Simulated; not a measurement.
Input file:

```yaml
crystal:
  periodic: [false, false, false]
  atoms:
    - {symbol: Al, position_ang: [0.000000, -0.268786, 2.290989]}
    - {symbol: Al, position_ang: [0.000000, 0.268786, -2.290989]}
    - {symbol: H, position_ang: [0.000000, 2.002965, 3.996686]}
    - {symbol: H, position_ang: [0.000000, -2.002965, -3.996686]}
basis:
  gaussian: {orbitals: 6-31G, point_charges: [{charge: -0.50, position_ang: [3.613, -0.994, -0.783]}]}
magnetization: {spin_polarized: false}
correlation: {method: bccd_t, electrons: all}
accuracy: high
```

```sh
$ dft run in.yaml --threads 1 --pin off --events-out ev --progress --plain --max-ram 2393MiB
```

The program prints:

```
620 factors; integrals over basis functions are off by at most 3.5e-9 eV
mean field evaluation 1: about -13187.1210 eV, gradient 1.4e1 eV
mean field evaluation 2: about -13187.1217 eV, gradient 1.4e1 eV
mean field evaluation 4: about -13189.5906 eV, gradient 6.7e-1 eV
mean field evaluation 8: about -13189.5941 eV, gradient 3.5e-4 eV
mean field evaluation 16: about -13189.5964 eV, gradient 6.2e-2 eV
mean field evaluation 32: about -13189.5935 eV, gradient 2.1e-1 eV
mean field evaluation 64: about -13172.5384 eV, gradient 7.8e0 eV
mean field -13189.59412204 eV, -484.7086437570 hartree, gradient 4.5e-8 eV, S^2 0.000000; 3 other end points of the search recorded, 0 dependent functions left out; unrestricted orbitals would lower it
reference -13189.59412204 eV, -484.7086437570 hartree; 14, 14 occupied and 16, 16 virtual orbitals, 620 factors
second order -2.32977843 eV of doubles, -0.00000000 eV of singles
cycle   1  -3.14753329 eV  change   -8.2e-1 eV  update   1.4e-1
cycle   2  -3.84896123 eV  change   -7.0e-1 eV  update   7.4e-2
cycle   3  -3.88889040 eV  change   -4.0e-2 eV  update   2.2e-2
...
cycle  35  -3.89092211 eV  change    3.9e-7 eV  update   1.5e-7
cycle  36  -3.89092187 eV  change    2.4e-7 eV  update   9.6e-8
cycle  37  -3.89092179 eV  change    7.3e-8 eV  update   6.5e-8
cycle  38  -3.89092173 eV  change    6.0e-8 eV  update   4.8e-8
cycle  39  -3.89092170 eV  change    3.1e-8 eV  update   3.5e-8
cycle  40  -3.89092168 eV  change    2.5e-8 eV  update   2.3e-8
cycle  41  -3.89092168 eV  change   1.9e-10 eV  update   1.3e-8
cycle  42  -3.89092168 eV  change   7.3e-10 eV  update   9.1e-9
cycle  43  -3.89092168 eV  change  -8.2e-11 eV  update   5.8e-9
cycle  44  -3.89092168 eV  change  -4.0e-10 eV  update   3.2e-9
perturbative correction -0.05352341 eV, -0.0019669489 hartree
Total energy: -13193.53856712 eV, -484.8535994401 hartree
```

Ran on 1 thread of Arm Neoverse V1, shared host: 2.2 s wall, 0.16 GiB peak host memory.
